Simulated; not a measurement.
Job for the program: R-SVWN5/def2-TZVPP on CH4O (SMILES CO), a point of a torsion scan.

Input:
```yaml
crystal:
  periodic: [false, false, false]
  atoms:
    - {symbol: C, position_ang: [-0.37645134, -0.03234086, 0.00483241]}
    - {symbol: O, position_ang: [0.91672779, -0.44259228, -0.36982757]}
    - {symbol: H, position_ang: [-0.53223806, -0.10255377, 1.08526457]}
    - {symbol: H, position_ang: [-1.14369612, -0.63452362, -0.49696108]}
    - {symbol: H, position_ang: [-0.48213644, 1.00453009, -0.30831589]}
    - {symbol: H, position_ang: [1.13493225, -1.25925075, 0.09005067]}
basis:
  gaussian:
    orbitals: def2-TZVPP
hamiltonian:
  xc: {name: SVWN5}
scf: {lower_state_search: off}
```

It printed:

```
WARN dft: RAYON_NUM_THREADS=2 ignored (pool sized by the plan → 2); use --threads N
Functional definition: SVWN5
these checks for a lower state are left out or cut short: stability, starts, cluster_reference, orbital_swaps, neighbouring_geometries, increment
integrals: 0.02 GiB planned
567 factors; their error is unknown
mean field: 0.27 GiB planned
mean field evaluation 1: about -3117.3778 eV, gradient 6.2e1 eV
mean field evaluation 2: about -3101.1488 eV, gradient 1.1e2 eV
mean field evaluation 4: about -3124.8479 eV, gradient 7.5e0 eV
mean field evaluation 8: about -3124.9505 eV, gradient 2.1e-2 eV
mean field evaluation 16: about -3124.9380 eV, gradient 8.6e-6 eV
mean field -3124.93797580 eV, -114.8393524516 hartree, gradient 8.6e-6 eV, S^2 0.000000; 0 other end points of the search recorded, 0 dependent functions left out
reference -3124.93800510 eV, -114.8393535282 hartree; 9, 9 occupied and 109, 109 virtual orbitals, 567 factors
Total energy: -3124.93800510 eV, -114.8393535282 hartree
Checks for a lower state left out: stability, starts, cluster_reference, orbital_swaps, neighbouring_geometries, increment
```

The run converged.

Cost: roughly 0.5 core-seconds.
